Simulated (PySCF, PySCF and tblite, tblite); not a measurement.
# C₅H₈: conformers and averaged spectra, part 2 of 3

PySCF and tblite. Atoms count from 0. Earlier steps stand in the parts before.

### 10 Shieldings, conformer 3: PBE0/pcSseg-1 in chloroform

The job: settings as JSON, then the geometry in Å.

```
{"job": {"xc": "PBE0", "basis": "pcSseg-1", "solvent": "chloroform", "kind": "nmr", "pop": false}, "charge": 0, "multiplicity": 1}
C      2.018795     0.633213     0.085261
C      0.966393     0.176314    -0.593852
C      0.085739    -0.953449    -0.164831
C     -1.351804    -0.583969     0.072600
C     -1.838459     0.655273     0.148082
H      2.626785     1.460588    -0.290037
H      2.314682     0.193121     1.043475
H      0.699191     0.653390    -1.545712
H      0.112101    -1.746200    -0.936275
H      0.493222    -1.424538     0.748252
H     -2.037480    -1.430816     0.200746
H     -1.192922     1.532003     0.038897
H     -2.900631     0.835556     0.331628
```

The log of the run:

```text
coarse grid: 10392 points
cycle   1  E = -194.9622820106  dE =  3.691e-01  |g| = 3.467e-01  |ddm| = 3.079e+00
cycle   2  E = -194.9654444524  dE = -3.162e-03  |g| = 3.402e-01  |ddm| = 5.703e-01
cycle   3  E = -194.9964878681  dE = -3.104e-02  |g| = 2.470e-02  |ddm| = 2.867e-01
cycle   4  E = -194.9964988551  dE = -1.099e-05  |g| = 2.414e-02  |ddm| = 3.533e-02
cycle   5  E = -194.9966457723  dE = -1.469e-04  |g| = 2.881e-03  |ddm| = 1.822e-02
cycle   6  E = -194.9966475914  dE = -1.819e-06  |g| = 6.920e-04  |ddm| = 2.893e-03
final grid: 99016 points
cycle   7  E = -195.0278295296  dE = -2.476e-05  |g| = 6.853e-03  |ddm| = 2.255e-02
cycle   8  E = -195.0278281122  dE =  1.417e-06  |g| = 7.311e-03  |ddm| = 1.176e-02
cycle   9  E = -195.0278422885  dE = -1.418e-05  |g| = 1.031e-03  |ddm| = 6.218e-03
cycle  10  E = -195.0278425516  dE = -2.631e-07  |g| = 1.763e-04  |ddm| = 8.188e-04
cycle  11  E = -195.0278425592  dE = -7.643e-09  |g| = 3.045e-05  |ddm| = 1.387e-04
cycle  12  E = -195.0278425594  dE = -1.259e-10  |g| = 1.998e-05  |ddm| = 4.131e-05
converged SCF energy = -195.0278425594

GIAO shielding tensors (ppm)
atom      isotropic    diamagn.    paramagn.     s11        s22        s33       span
  0 C       58.530     254.963    -196.434    -57.342     78.301    154.629    211.971
  1 C       38.861     257.117    -218.256    -85.524     43.727    158.379    243.903
  2 C      143.698     247.728    -104.030    133.885    137.082    160.126     26.241
  3 C       36.811     256.181    -219.370    -87.025     41.414    156.044    243.069
  4 C       62.950     255.986    -193.036    -51.492     72.988    167.355    218.847
  5 H       25.725      29.235      -3.510     22.663     25.034     29.479      6.816
  6 H       25.746      30.943      -5.198     22.442     25.264     29.531      7.089
  7 H       25.065      31.894      -6.829     22.966     25.011     27.219      4.253
  8 H       28.289      29.476      -1.187     24.439     27.149     33.280      8.842
  9 H       28.444      30.867      -2.422     25.101     27.924     32.308      7.207
 10 H       24.960      30.019      -5.060     23.538     24.206     27.135      3.597
 11 H       25.924      32.181      -6.257     23.242     24.442     30.087      6.845
 12 H       25.801      28.678      -2.877     23.397     25.045     28.961      5.563
```

It took 7.6 s on 1 thread of Arm Neoverse V1, shared host; peak memory 0.76 GiB.

In short: HOMO -7.35 eV, LUMO 0.28 eV; dipole 0.52 D.

### 11 Single-point energy, conformer 3: B3LYP/def2-TZVP in chloroform

The job, as its differences from that of step 10:

```diff
@@ -1,2 +1,2 @@
-{"job": {"xc": "PBE0", "basis": "pcSseg-1", "solvent": "chloroform", "kind": "nmr", "pop": false}, "charge": 0, "multiplicity": 1}
+{"job": {"xc": "B3LYP", "basis": "def2-TZVP", "solvent": "chloroform", "kind": "sp"}, "charge": 0, "multiplicity": 1}
 C      2.018795     0.633213     0.085261
```

The log of the run:

```text
coarse grid: 10392 points
cycle   1  E = -195.3354280686  dE =  3.300e-01  |g| = 4.316e-01  |ddm| = 2.565e+00
cycle   2  E = -195.3243156967  dE =  1.111e-02  |g| = 4.785e-01  |ddm| = 6.806e-01
cycle   3  E = -195.3862815919  dE = -6.197e-02  |g| = 2.787e-02  |ddm| = 3.958e-01
cycle   4  E = -195.3863067146  dE = -2.512e-05  |g| = 2.651e-02  |ddm| = 3.517e-02
cycle   5  E = -195.3864748354  dE = -1.681e-04  |g| = 5.476e-03  |ddm| = 1.764e-02
cycle   6  E = -195.3864820709  dE = -7.236e-06  |g| = 4.646e-04  |ddm| = 3.901e-03
final grid: 99016 points
cycle   7  E = -195.3795786906  dE = -5.051e-05  |g| = 5.499e-03  |ddm| = 6.260e-02
cycle   8  E = -195.3795768484  dE =  1.842e-06  |g| = 5.980e-03  |ddm| = 8.739e-03
cycle   9  E = -195.3795863298  dE = -9.481e-06  |g| = 5.260e-04  |ddm| = 4.573e-03
cycle  10  E = -195.3795863646  dE = -3.474e-08  |g| = 3.816e-04  |ddm| = 5.417e-04
cycle  11  E = -195.3795864008  dE = -3.625e-08  |g| = 3.920e-05  |ddm| = 2.309e-04
cycle  12  E = -195.3795864012  dE = -3.904e-10  |g| = 7.630e-06  |ddm| = 4.224e-05
converged SCF energy = -195.3795864012
```

Wall time 7.5 s (1 thread of Arm Neoverse V1, shared host); peak memory 0.85 GiB.

Key values: HOMO -7.10 eV, LUMO 0.00 eV; dipole 0.57 D.

### 12 Couplings, conformer 1: B3LYP/pcJ-1

The job: settings as JSON, then the geometry in Å.

```
{"job": {"xc": "B3LYP", "basis": "pcJ-1", "kind": "j"}, "charge": 0, "multiplicity": 1}
C      2.245578    -0.123499    -0.300261
C      1.154366     0.635140    -0.198959
C     -0.028621     0.335875     0.675033
C     -1.309587     0.233240    -0.100621
C     -2.108217    -0.833579    -0.125940
H      3.074123     0.152966    -0.957503
H      2.351662    -1.050873     0.272036
H      1.088353     1.553304    -0.797077
H      0.145028    -0.590083     1.245686
H     -0.132185     1.153174     1.414951
H     -1.584986     1.116850    -0.690995
H     -1.869868    -1.738984     0.441792
H     -3.030035    -0.843045    -0.713390
```

The log of the run:

```text
coarse grid: 10392 points
cycle   1  E = -195.2249830771  dE =  3.075e-01  |g| = 4.186e-01  |ddm| = 2.802e+00
cycle   2  E = -195.2181815109  dE =  6.802e-03  |g| = 4.504e-01  |ddm| = 7.186e-01
cycle   3  E = -195.2723356178  dE = -5.415e-02  |g| = 2.623e-02  |ddm| = 3.794e-01
cycle   4  E = -195.2722341465  dE =  1.015e-04  |g| = 3.214e-02  |ddm| = 4.328e-02
cycle   5  E = -195.2724982517  dE = -2.641e-04  |g| = 5.626e-03  |ddm| = 2.689e-02
cycle   6  E = -195.2725057207  dE = -7.469e-06  |g| = 6.831e-04  |ddm| = 5.160e-03
final grid: 99016 points
cycle   7  E = -195.3159286996  dE = -8.815e-05  |g| = 5.600e-03  |ddm| = 1.751e-02
cycle   8  E = -195.3159264002  dE =  2.299e-06  |g| = 6.236e-03  |ddm| = 9.326e-03
cycle   9  E = -195.3159365835  dE = -1.018e-05  |g| = 8.751e-04  |ddm| = 5.270e-03
cycle  10  E = -195.3159366151  dE = -3.154e-08  |g| = 8.016e-04  |ddm| = 1.187e-03
cycle  11  E = -195.3159367791  dE = -1.640e-07  |g| = 3.750e-05  |ddm| = 5.689e-04
cycle  12  E = -195.3159367794  dE = -2.857e-10  |g| = 1.382e-05  |ddm| = 3.705e-05
converged SCF energy = -195.3159367794

Indirect spin-spin couplings (Hz)
  i      j    bonds     total        FC       PSO       DSO        SD
  0 C    1 C    1     77.693    87.553    -9.993     0.134         -
  0 C    2 C    2      1.161     1.549    -0.340    -0.048         -
  0 C    3 C    3      4.165     4.040     0.176    -0.050         -
  0 C    5 H    1    168.842   167.779     0.552     0.512         -
  0 C    6 H    1    164.395   163.316     0.531     0.548         -
  0 C    7 H    2      0.908     2.645    -1.209    -0.527         -
  0 C    8 H    3      7.157     7.510    -0.361     0.007         -
  0 C    9 H    3      7.008     7.137     0.261    -0.390         -
  0 C   10 H    4     -0.158    -0.160     0.272    -0.271         -
  0 C   12 H    5      0.156     0.173     0.205    -0.221         -
  1 C    2 C    1     44.952    46.094    -1.346     0.204         -
  1 C    3 C    2     -3.857    -3.585    -0.298     0.026         -
  1 C    4 C    3      4.165     4.040     0.176    -0.050         -
  1 C    5 H    2     -0.468     1.343    -1.281    -0.530         -
  1 C    6 H    2     -1.733     0.180    -1.404    -0.509         -
  1 C    7 H    1    159.710   158.658     0.277     0.775         -
  1 C    8 H    2     -3.831    -3.526    -0.156    -0.150         -
  1 C    9 H    2    -10.616   -10.603     0.101    -0.113         -
  1 C   10 H    3      3.071     3.084    -0.041     0.027         -
  1 C   11 H    4     -1.616    -1.594     0.128    -0.149         -
  1 C   12 H    4     -1.442    -1.451     0.262    -0.253         -
  2 C    3 C    1     44.962    46.104    -1.346     0.204         -
  2 C    4 C    2      1.165     1.553    -0.340    -0.048         -
  2 C    5 H    3     12.479    12.570     0.378    -0.469         -
  2 C    6 H    3      7.756     7.900    -0.139    -0.005         -
  2 C    7 H    2      5.418     5.532     0.129    -0.243         -
  2 C    8 H    1    133.744   132.093     0.783     0.868         -
  2 C    9 H    1    131.104   129.264     1.016     0.824         -
  2 C   10 H    2      5.431     5.545     0.129    -0.243         -
  2 C   11 H    3      7.754     7.898    -0.139    -0.005         -
  2 C   12 H    3     12.478    12.568     0.378    -0.468         -
  3 C    4 C    1     77.678    87.538    -9.993     0.134         -
  3 C    5 H    4     -1.443    -1.452     0.262    -0.253         -
  3 C    6 H    4     -1.616    -1.595     0.128    -0.149         -
  3 C    7 H    3      3.069     3.083    -0.041     0.027         -
  3 C    8 H    2     -3.832    -3.527    -0.156    -0.149         -
  3 C    9 H    2    -10.607   -10.595     0.101    -0.114         -
  3 C   10 H    1    159.719   158.667     0.276     0.775         -
  3 C   11 H    2     -1.740     0.173    -1.404    -0.509         -
  3 C   12 H    2     -0.464     1.347    -1.281    -0.530         -
  4 C    5 H    5      0.156     0.173     0.205    -0.221         -
  4 C    7 H    4     -0.158    -0.159     0.273    -0.271         -
  4 C    8 H    3      7.160     7.513    -0.361     0.008         -
  4 C    9 H    3      7.009     7.138     0.261    -0.390         -
  4 C   10 H    2      0.897     2.635    -1.210    -0.527         -
  4 C   11 H    1    164.369   163.289     0.531     0.548         -
  4 C   12 H    1    168.872   167.809     0.551     0.512         -
  5 H    6 H    2      2.139     1.916     3.711    -3.487         -
  5 H    7 H    3     11.246    11.709     0.161    -0.625         -
  5 H    8 H    4     -0.337    -0.164     1.474    -1.647         -
  5 H    9 H    4     -3.304    -3.184     1.493    -1.613         -
  5 H   11 H    6     -0.161    -0.084     0.671    -0.749         -
  5 H   12 H    6     -0.226    -0.149     0.765    -0.842         -
  6 H    7 H    3     17.864    18.398     2.713    -3.247         -
  6 H    8 H    4     -0.572    -0.573    -1.504     1.506         -
  6 H    9 H    4     -3.301    -3.166     1.008    -1.142         -
  6 H   12 H    6     -0.161    -0.084     0.671    -0.749         -
  7 H    8 H    3     12.463    12.575     2.725    -2.837         -
  7 H    9 H    3      4.509     4.541     0.620    -0.653         -
  7 H   10 H    4     -0.233    -0.293    -0.887     0.947         -
  8 H    9 H    2    -15.081   -15.204     2.146    -2.023         -
  8 H   10 H    3     12.459    12.571     2.725    -2.837         -
  8 H   11 H    4     -0.574    -0.576    -1.506     1.508         -
  8 H   12 H    4     -0.336    -0.163     1.474    -1.647         -
  9 H   10 H    3      4.501     4.534     0.622    -0.654         -
  9 H   11 H    4     -3.301    -3.167     1.007    -1.141         -
  9 H   12 H    4     -3.305    -3.184     1.493    -1.613         -
 10 H   11 H    3     17.858    18.392     2.713    -3.247         -
 10 H   12 H    3     11.241    11.705     0.161    -0.625         -
 11 H   12 H    2      2.142     1.919     3.710    -3.487         -
```

Wall time 19 s (1 thread of Arm Neoverse V1, shared host); peak memory 0.9 GiB.

Key values: HOMO -7.17 eV, LUMO -0.16 eV; dipole 0.28 D.

### 13 Couplings, conformer 2: B3LYP/pcJ-1

The job: settings as JSON, then the geometry in Å.

```
{"job": {"xc": "B3LYP", "basis": "pcJ-1", "kind": "j"}, "charge": 0, "multiplicity": 1}
C      2.375579    -0.106906     0.021757
C      1.145513    -0.210953     0.525751
C     -0.024387     0.644555     0.134675
C     -1.132505    -0.161389    -0.478768
C     -2.361333    -0.284419     0.023590
H      3.183745    -0.768739     0.344694
H      2.621368     0.648460    -0.732440
H      0.936183    -0.985347     1.274344
H     -0.412187     1.173503     1.022757
H      0.314815     1.415143    -0.579355
H     -0.875358    -0.693253    -1.403468
H     -2.653664     0.225097     0.948141
H     -3.122156    -0.895267    -0.469780
```

The log of the run:

```text
coarse grid: 10392 points
cycle   1  E = -195.2275759987  dE =  3.041e-01  |g| = 4.122e-01  |ddm| = 2.792e+00
cycle   2  E = -195.2226164407  dE =  4.960e-03  |g| = 4.361e-01  |ddm| = 6.979e-01
cycle   3  E = -195.2737829818  dE = -5.117e-02  |g| = 1.656e-02  |ddm| = 3.673e-01
cycle   4  E = -195.2738341193  dE = -5.114e-05  |g| = 6.241e-03  |ddm| = 2.073e-02
cycle   5  E = -195.2738394428  dE = -5.324e-06  |g| = 3.530e-03  |ddm| = 8.132e-03
cycle   6  E = -195.2738423768  dE = -2.934e-06  |g| = 9.393e-04  |ddm| = 2.992e-03
final grid: 99016 points
cycle   7  E = -195.3169030492  dE = -8.881e-05  |g| = 5.431e-03  |ddm| = 1.784e-02
cycle   8  E = -195.3169011608  dE =  1.888e-06  |g| = 6.011e-03  |ddm| = 8.463e-03
cycle   9  E = -195.3169102702  dE = -9.109e-06  |g| = 8.927e-04  |ddm| = 4.465e-03
cycle  10  E = -195.3169103205  dE = -5.026e-08  |g| = 7.702e-04  |ddm| = 1.168e-03
cycle  11  E = -195.3169104746  dE = -1.540e-07  |g| = 2.947e-05  |ddm| = 5.710e-04
cycle  12  E = -195.3169104747  dE = -1.284e-10  |g| = 1.727e-05  |ddm| = 3.295e-05
converged SCF energy = -195.3169104747

Indirect spin-spin couplings (Hz)
  i      j    bonds     total        FC       PSO       DSO        SD
  0 C    1 C    1     76.597    86.492   -10.028     0.133         -
  0 C    2 C    2      0.773     1.166    -0.344    -0.048         -
  0 C    3 C    3      3.748     3.693     0.101    -0.046         -
  0 C    4 C    4      0.207     0.193     0.080    -0.067         -
  0 C    5 H    1    168.499   167.458     0.533     0.508         -
  0 C    6 H    1    164.006   162.942     0.519     0.545         -
  0 C    7 H    2      1.684     3.401    -1.185    -0.532         -
  0 C    8 H    3      7.200     7.321     0.277    -0.399         -
  0 C    9 H    3      7.548     7.899    -0.358     0.006         -
  0 C   10 H    4     -0.280    -0.260     0.049    -0.069         -
  0 C   12 H    5      0.364     0.378     0.220    -0.234         -
  1 C    2 C    1     44.103    45.218    -1.319     0.204         -
  1 C    3 C    2     -4.476    -4.280    -0.224     0.028         -
  1 C    4 C    3      3.745     3.689     0.101    -0.046         -
  1 C    5 H    2     -0.416     1.396    -1.282    -0.530         -
  1 C    6 H    2     -1.723     0.192    -1.405    -0.510         -
  1 C    7 H    1    162.044   161.059     0.209     0.776         -
  1 C    8 H    2     -7.222    -7.177     0.077    -0.122         -
  1 C    9 H    2     -6.594    -6.291    -0.158    -0.145         -
  1 C   10 H    3      2.380     2.332     0.028     0.020         -
  1 C   11 H    4     -1.808    -1.777     0.093    -0.124         -
  1 C   12 H    4     -1.708    -1.706     0.247    -0.249         -
  2 C    3 C    1     44.097    45.211    -1.318     0.204         -
  2 C    4 C    2      0.776     1.169    -0.344    -0.048         -
  2 C    5 H    3     12.494    12.589     0.375    -0.469         -
  2 C    6 H    3      7.923     8.071    -0.137    -0.010         -
  2 C    7 H    2      5.685     5.812     0.106    -0.233         -
  2 C    8 H    1    132.667   130.929     0.891     0.847         -
  2 C    9 H    1    132.683   130.945     0.891     0.847         -
  2 C   10 H    2      5.697     5.824     0.106    -0.233         -
  2 C   11 H    3      7.925     8.073    -0.137    -0.010         -
  2 C   12 H    3     12.496    12.590     0.375    -0.470         -
  3 C    4 C    1     76.607    86.502   -10.028     0.133         -
  3 C    5 H    4     -1.706    -1.704     0.247    -0.249         -
  3 C    6 H    4     -1.807    -1.775     0.093    -0.124         -
  3 C    7 H    3      2.387     2.339     0.027     0.021         -
  3 C    8 H    2     -6.598    -6.296    -0.158    -0.145         -
  3 C    9 H    2     -7.215    -7.170     0.077    -0.122         -
  3 C   10 H    1    162.044   161.059     0.210     0.776         -
  3 C   11 H    2     -1.725     0.189    -1.404    -0.510         -
  3 C   12 H    2     -0.420     1.392    -1.282    -0.530         -
  4 C    5 H    5      0.364     0.378     0.220    -0.234         -
  4 C    7 H    4     -0.280    -0.260     0.048    -0.068         -
  4 C    8 H    3      7.551     7.902    -0.358     0.007         -
  4 C    9 H    3      7.194     7.315     0.278    -0.399         -
  4 C   10 H    2      1.680     3.397    -1.185    -0.532         -
  4 C   11 H    1    163.999   162.935     0.519     0.546         -
  4 C   12 H    1    168.484   167.443     0.533     0.509         -
  5 H    6 H    2      2.264     2.047     3.705    -3.488         -
  5 H    7 H    3     11.033    11.488     0.185    -0.641         -
  5 H    8 H    4     -2.460    -2.338     1.489    -1.611         -
  5 H    9 H    4     -0.267    -0.098     1.503    -1.672         -
  6 H    7 H    3     17.914    18.444     2.716    -3.246         -
  6 H    8 H    4     -2.876    -2.742     1.042    -1.175         -
  6 H    9 H    4     -0.576    -0.582    -1.498     1.503         -
  7 H    8 H    3      4.546     4.593     0.534    -0.581         -
  7 H    9 H    3     12.459    12.570     2.747    -2.858         -
  7 H   10 H    4     -0.219    -0.176     0.597    -0.640         -
  8 H    9 H    2    -14.396   -14.511     2.165    -2.050         -
  8 H   10 H    3     12.456    12.568     2.747    -2.858         -
  8 H   11 H    4     -0.577    -0.583    -1.498     1.504         -
  8 H   12 H    4     -0.267    -0.098     1.503    -1.672         -
  9 H   10 H    3      4.551     4.597     0.533    -0.579         -
  9 H   11 H    4     -2.868    -2.735     1.043    -1.177         -
  9 H   12 H    4     -2.451    -2.329     1.490    -1.611         -
 10 H   11 H    3     17.914    18.444     2.717    -3.246         -
 10 H   12 H    3     11.036    11.492     0.184    -0.640         -
 11 H   12 H    2      2.272     2.055     3.705    -3.489         -
```

Run time: 19 s. Hardware: 1 thread of Arm Neoverse V1, shared host; peak memory 0.9 GiB.

Key values: HOMO -7.12 eV, LUMO -0.33 eV; dipole 0.10 D.

[end of part 2 of 3]
